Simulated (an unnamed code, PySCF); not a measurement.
Species: 3-fluorocyclobutan-1-one, C$_{4}$H$_{5}$FO, net charge 0, singlet state. 
Structure (B3LYP-D3(BJ)/def2-TZVP (unnamed code) minimum search):
```
C
F 1 1.3862
H 1 1.0892 2 107.59
C 1 1.5448 3 114.61 2 128.27
H 4 1.0891 1 118.54 3 -11.05
H 4 1.0925 5 109.39 1 129.02
C 4 1.5325 5 116.82 6 128.10
O 7 1.1944 4 133.92 5 -45.57
C 7 1.5325 8 133.92 4 -174.55
H 9 1.0891 7 116.82 8 45.57
H 9 1.0925 10 109.39 7 128.10
```
Charge 0, spin multiplicity 1.


Wanted: enthalpy of formation at 298 K (from the atomisation energy, B3LYP-D3(BJ)/def2-TZVP harmonic zero-point and thermal terms from PySCF, and the atoms' enthalpies of formation in the G2/97 table; no spin-orbit terms, and no core term in the frozen-core levels), in kJ/mol. Cores are frozen in the correlated levels unless marked. UHF or UKS for open shells. Spin-orbit coupling is left out. Non-relativistic. The coupled-cluster limit lacks core correlation, which all-electron functionals hold. CBS marks a two-point X^-3 extrapolation of the correlation energy; Hartree-Fock from the larger set. The bracket is a focal-point correction in the basis named.

```json
[
 {"level": "HF/6-31G", "program": "unnamed code", "enthalpy of formation at 298 K (kJ/mol)": "1371.8"},
 {"level": "HF/aug-cc-pVQZ", "program": "unnamed code", "enthalpy of formation at 298 K (kJ/mol)": "1063.4"},
 {"level": "HF-D4/def2-TZVPD", "program": "PySCF + dftd4", "enthalpy of formation at 298 K (kJ/mol)": "995.7"},
 {"level": "BLYP-D3(BJ)/def2-TZVPD", "program": "unnamed code + dftd3", "enthalpy of formation at 298 K (kJ/mol)": "-295.1"},
 {"level": "revPBE-D3(BJ)/def2-TZVPD", "program": "unnamed code + dftd3", "enthalpy of formation at 298 K (kJ/mol)": "-310.2"},
 {"level": "r2SCAN/def2-TZVPD", "program": "unnamed code", "enthalpy of formation at 298 K (kJ/mol)": "-305.7"},
 {"level": "BHLYP/def2-TZVPD", "program": "unnamed code", "enthalpy of formation at 298 K (kJ/mol)": "-68.8"}
]
```

Question: What does RI-MP2/CBS(cc-pVTZ,cc-pVQZ)+[CCSD(T)-MP2]/cc-pVTZ (unnamed code) give?

Answer: -280.0 kJ/mol
